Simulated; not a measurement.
The input, for the program:

```yaml
crystal:
  periodic: [false, false, false]
  atoms:
    - {symbol: Si, position_ang: [0.000000, 0.000000, 0.000000]}
    - {symbol: As, position_ang: [0.000000, 0.000000, 2.621000]}
basis:
  gaussian: {orbitals: cc-pVDZ}
total_charge: 1
magnetization: {spin_polarized: false}
hamiltonian: {xc: {name: PBE0}}
correlation: {method: ccsdt_q_b, electrons: outside_noble_gas}
```

```sh
$ dft run in.yaml --threads 1 --pin off --events-out ev --progress --plain --max-ram 2393MiB
```

Log:

```
849 factors; integrals over basis functions are off by at most 2.0e-7 eV
mean field evaluation 1: about -68694.0314 eV, gradient 1.7e1 eV
mean field evaluation 2: about -68694.0508 eV, gradient 1.7e1 eV
mean field evaluation 4: about -68695.4665 eV, gradient 3.3e0 eV
mean field evaluation 8: about -68695.5230 eV, gradient 5.2e-2 eV
mean field evaluation 16: about -68695.5230 eV, gradient 4.4e-6 eV
mean field evaluation 32: about -68695.5230 eV, gradient 4.4e-6 eV
mean field -68695.52300093 eV, -2524.5139067864 hartree, gradient 4.4e-6 eV, S^2 0.000000; 2 other end points of the search recorded, 0 dependent functions left out; unrestricted orbitals would lower it
unrestricted determinant -68647.64688456 eV, -2522.7544919612 hartree, S^2 1.1893
19 core orbitals not correlated: weight in the atoms' cores, before any rotation towards them, 1.000 or more for the frozen orbitals, at most 0.000 for the correlated occupied ones
reference -68646.08009694 eV, -2522.6969135783 hartree; 4, 4 occupied and 22, 22 virtual orbitals, 849 factors
second order -4.30225062 eV of doubles, -0.19148652 eV of singles
cycle   1  -4.71447960 eV  change   -2.3e-1 eV  update   1.6e-1
cycle   2  -5.09745730 eV  change   -3.8e-1 eV  update   1.1e-1
cycle   3  -5.50499691 eV  change   -4.1e-1 eV  update   4.3e-2
cycle   4  -5.47358987 eV  change    3.1e-2 eV  update   2.3e-2
...
cycle  22  -5.56716908 eV  change   -5.2e-5 eV  update   4.3e-5
cycle  23  -5.56716001 eV  change    9.1e-6 eV  update   2.0e-5
cycle  24  -5.56715453 eV  change    5.5e-6 eV  update   1.3e-5
cycle  25  -5.56714102 eV  change    1.4e-5 eV  update   8.2e-6
cycle  26  -5.56713685 eV  change    4.2e-6 eV  update   4.6e-6
cycle  27  -5.56713671 eV  change    1.4e-7 eV  update   2.9e-6
cycle  28  -5.56713479 eV  change    1.9e-6 eV  update   1.8e-6
cycle  29  -5.56713519 eV  change   -4.0e-7 eV  update   1.2e-6
cycle  30  -5.56713493 eV  change    2.6e-7 eV  update   6.4e-7
cycle  31  -5.56713485 eV  change    7.3e-8 eV  update   3.5e-7
perturbative correction -0.09426895 eV, -0.0034643199 hartree
WARN: these amplitudes may be one of several solutions (largest doubles amplitude 0.56, level shift 0.00 eV)
Total energy: -68651.74150074 eV, -2522.9049663306 hartree
```

Ran on 1 thread of Arm Neoverse V2, shared host: 3.7 s wall, 0.17 GiB peak host memory.
